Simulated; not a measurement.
Ga2O3, treated with PBE (PAW).

Numerical settings: plane-wave cutoff 520 eV, 12×12×6 k mesh (along the axes of the cell as run), Fermi–Dirac smearing 0.01 eV, scalar-relativistic PAW data made under PBE.

Starting structure:

```yaml
crystal:
  lattice:
    - [6.12350, 1.52200, 0.00000]
    - [-6.12350, 1.52200, 0.00000]
    - [-1.39324, 0.00000, 5.64419]
  atoms:
    - { symbol: Ga, position: [0.90951, 0.09049, 0.70552] }
    - { symbol: Ga, position: [0.09049, 0.90951, 0.29448] }
    - { symbol: Ga, position: [0.65866, 0.34134, 0.81391] }
    - { symbol: Ga, position: [0.34134, 0.65866, 0.18609] }
    - { symbol: O, position: [0.82640, 0.17360, 0.93650] }
    - { symbol: O, position: [0.17360, 0.82640, 0.06350] }
    - { symbol: O, position: [0.83540, 0.16460, 0.39100] }
    - { symbol: O, position: [0.16460, 0.83540, 0.60900] }
    - { symbol: O, position: [0.49630, 0.50370, 0.75660] }
    - { symbol: O, position: [0.50370, 0.49630, 0.24340] }
```

Into what structure does the relaxation of cell and atoms lead at this level, with the symmetry of the start kept?

The volume rises by 4.2 %; final space group C2/m.
```yaml
crystal:
  lattice:
    - [6.22841, 1.54166, 0.01406]
    - [-6.22841, 1.54166, -0.01406]
    - [-1.40415, 0.00000, 5.70673]
  atoms:
    - { symbol: Ga, position: [0.91012, 0.08988, 0.70530] }
    - { symbol: Ga, position: [0.08988, 0.91012, 0.29470] }
    - { symbol: Ga, position: [0.65850, 0.34150, 0.81415] }
    - { symbol: Ga, position: [0.34150, 0.65850, 0.18585] }
    - { symbol: O, position: [0.82629, 0.17371, 0.93563] }
    - { symbol: O, position: [0.17371, 0.82629, 0.06437] }
    - { symbol: O, position: [0.83653, 0.16347, 0.39088] }
    - { symbol: O, position: [0.16347, 0.83653, 0.60912] }
    - { symbol: O, position: [0.49602, 0.50398, 0.75671] }
    - { symbol: O, position: [0.50398, 0.49602, 0.24329] }
```

Note: the relaxation could not lower the start's symmetry, so the cell can be a saddle point above a distorted one.

The program is an electronic-structure code.
